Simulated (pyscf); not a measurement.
Optimised with ωB97X-D3(BJ)/def2-SVP in PySCF. MP2 and CC: frozen core, UHF for open shells. ΔMP2 is the change of the MP2 total energy from the triple- to the quadruple-zeta basis.

### Question
PBE/def2-TZVP puts the barrier of •HN–SiH₂–F → [HN=SiH]• + hydrogen fluoride (HF) (1,1-elimination; doublet surface; H–Si, F–Si broken, F–H formed) at 246.1 kJ/mol and the reaction energy at +207.2 kJ/mol, from the reactant's lowest minimum found. What do B3LYP-D3(BJ)/def2-TZVP, M06-2X/def2-TZVP, CCSD(T)/def2-TZVPP + ΔMP2(QZVPP) give on the same structures?

### Answer
B3LYP-D3(BJ): ΔE‡ = 298.0 kJ/mol, ΔE = +235.4 kJ/mol; M06-2X: ΔE‡ = 322.3 kJ/mol, ΔE = +247.1 kJ/mol; CCSD(T): ΔE‡ = 315.7 kJ/mol, ΔE = +228.4 kJ/mol. PBE's barrier lies under all of them, by 51.9 to 76.3 kJ/mol. Its reaction energy lies under all of them, by 21.3 to 39.9 kJ/mol. Low barriers are usual for a GGA, whose delocalisation error favours stretched bonds. On the product side the descent ends in a complex, 33.4 kJ/mol under the separated species and 96.0 kJ/mol under the saddle at ωB97X-D3(BJ)/def2-TZVP. The same reactants have a lower exit, to HN=SiH–F + H• (no saddle counted: cutting one bond, which may have a small barrier of its own, costs +205.4 kJ/mol at ωB97M-D3(BJ), against +312.0 kJ/mol here). •HN–SiH₂–F lies 73.9 kJ/mol over its isomer H₂N–SiH•–F (electronic energy, ωB97M-D3(BJ)). One saddle was located; it need not be the lowest between these sides. The CCSD(T) − MP2 part came from the unnamed code, without density fitting, on the same reference. An open-shell T1 diagnostic exceeds 0.045. A UHF reference is spin-contaminated (<S²> up to 0.90), which harms MP2 most.
